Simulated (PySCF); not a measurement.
Molecule: Chlorine Oxoborane, BClO.

Cartesian coordinates in Å; atom numbers follow the order of the lines, from 1:
```xyz
3

O    -1.3578    0.1082   -0.0136
B    -0.1534    0.1025   -0.0090
Cl    1.5342    0.0946   -0.0025
```

Spin–spin couplings on one PBE0-D3(BJ)/def2-SVP geometry, PySCF 2.14, gas phase, non-relativistic, equivalent pairs averaged; isotopes ¹⁷O, ¹¹B; basis pcJ-1.

How do the couplings (Hz) change with the functional? Times are CPU seconds on shared hosts with different chips, so compare them loosely; the GGAs took longer than the global hybrids here, which isn't the general rule, and the cause wasn't traced.

Results:


| functional | functions | ¹J(O1,B2) | core-s |
| --- | --- | --- | --- |
| HF | 85 | -66.4 | 1.2 |
| LDA | 85 | -6.0 | 2.5 |
| PBE | 85 | -7.4 | 3.5 |
| KT2 | 85 | 4.1 | 3.6 |
| B3LYP | 85 | -18.4 | 2.3 |
| PBE0 | 85 | -18.0 | 3 |
| B97-2 | 85 | -18.0 | 3.2 |
| BHandHLYP | 85 | -33.1 | 3.2 |
| CAM-B3LYP | 85 | -21.5 | 3.8 |

Hardware for the timed runs behind this: one thread of Arm Neoverse N1 or Intel Xeon Platinum 8375C. The machines were shared with other jobs.
